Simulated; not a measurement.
Mulliken charges of `OC(S)SS` from ωB97M-V/def2-TZVPP (PBE0-D4/def2-TZVP geometry).

```json
{"atom": "O1", "x (Å)": "0.804", "y (Å)": "0.217", "z (Å)": "0.981", "charge (e)": "-0.288"}
{"atom": "C2", "x (Å)": "0.632", "y (Å)": "-0.425", "z (Å)": "-0.219", "charge (e)": "-0.004"}
{"atom": "S3", "x (Å)": "-0.430", "y (Å)": "-1.899", "z (Å)": "-0.116", "charge (e)": "-0.123"}
{"atom": "S4", "x (Å)": "-0.067", "y (Å)": "0.639", "z (Å)": "-1.552", "charge (e)": "-0.034"}
{"atom": "S5", "x (Å)": "-1.630", "y (Å)": "1.496", "z (Å)": "-0.571", "charge (e)": "-0.139"}
{"atom": "H6", "x (Å)": "-0.076", "y (Å)": "0.474", "z (Å)": "1.295", "charge (e)": "0.187"}
{"atom": "H7", "x (Å)": "1.620", "y (Å)": "-0.697", "z (Å)": "-0.595", "charge (e)": "0.156"}
{"atom": "H8", "x (Å)": "0.240", "y (Å)": "-2.464", "z (Å)": "0.906", "charge (e)": "0.110"}
{"atom": "H9", "x (Å)": "-1.004", "y (Å)": "2.613", "z (Å)": "-0.147", "charge (e)": "0.135"}
```

Q: By hand: the dipole of these point charges (1 e Å = 4.8032 D).

A: Σ q r = (0.177, 0.005, 0.094) e Å, of length 0.200 e Å = 0.96 D.

Q: How does the dipole of the full density compare? (An estimate is asked.)

A: Computed: (0.081, 0.112, 0.215) e Å, 1.23 D; the point charges give 0.78 times that, at 47° from its direction.

Point charges leave out the atoms' own dipoles, such as those of lone pairs, and Mulliken's split depends on the basis, so the two needn't agree.

Wall-clock times of runs on this molecule (9 atoms): PBE0-D4/def2-TZVPP single point, 3.4 s; B97M-V/def2-TZVPP single point, 9 s; wB97M-V/def2-TZVPP single point, 12 s; PBE0-D4/def2-TZVP relaxation, 37 s; PBE0-D4/def2-TZVP vibrational analysis, 2.4 min. They ran on 4 threads of Arm Neoverse V2. The hosts were shared, so the times are rough. The program was a development build.
